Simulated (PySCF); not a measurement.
# SMILES O=CC1=COC1, C4H4O2

Geometry:
```
atom   x (Å)   y (Å)   z (Å)
  O1   2.312  -0.895   0.107
  C2   1.713   0.139   0.308
  C3   0.288   0.293   0.159
  C4  -0.648   1.265   0.304
  O5  -1.741   0.554  -0.036
  C6  -0.857  -0.597  -0.239
  H7   2.247   1.068   0.634
  H8  -0.719   2.319   0.585
  H9  -0.897  -0.931  -1.286
 H10  -1.126  -1.412   0.448
```

Method: GIAO B3LYP/pcSseg-1 magnetisability, rotational g tensor and spin-rotation constants, non-relativistic, gas phase (PySCF). Geometry: PBE0-D3(BJ)/def2-SVP.

(1) Give the nuclear spin-rotation constants along the inertial axes (H = +C I·J) beside the isotropic shieldings.

(2) How do the rotational constants and the g tensor change when H7, H8, H9, H10 are replaced by deuterium?

## Answers

(1) Rotational constants 12.1609, 2.4574, 2.0721 GHz. A star marks the isotopologue with that one atom substituted, in its own axes.
| atom | isotope | Caa (kHz) | Cbb (kHz) | Ccc (kHz) | mean (kHz) | σ (ppm) |
| --- | --- | --- | --- | --- | --- | --- |
| H7 | 1H | -0.679 | 0.232 | -0.178 | -0.208 | 21.9 |
| H8 | 1H | -0.927 | 0.193 | -0.228 | -0.321 | 24.2 |
| H9 | 1H | -1.363 | -0.079 | 0.031 | -0.470 | 26.0 |
| H10 | 1H | -1.364 | -0.077 | 0.030 | -0.470 | 26.0 |
| O1 | 17O* | -11.005 | -1.961 | 0.000 | -4.322 | -300.3 |
| C2 | 13C* | 5.653 | 1.189 | 0.484 | 2.442 | 0.9 |
| C3 | 13C* | 4.557 | 1.036 | 0.366 | 1.986 | 49.8 |
| C4 | 13C* | 5.286 | 1.157 | 0.502 | 2.315 | 7.5 |
| O5 | 17O* | -3.537 | -0.690 | -0.119 | -1.449 | 139.2 |
| C6 | 13C* | 2.333 | 0.679 | 0.593 | 1.202 | 94.6 |

For the geometry as given, no vibrational averaging.

(2) Constants 9.2049, 2.3641, 1.9286 GHz; g -0.1042, -0.0459, -0.0208, against -0.1377, -0.0476, -0.0223 before.

The PySCF run behind this (10 atoms in its input) took 9.8 s of wall time on one thread of Arm Neoverse V2, with a peak memory of 0.59 GiB. The host was shared with other jobs, which can slow a run.
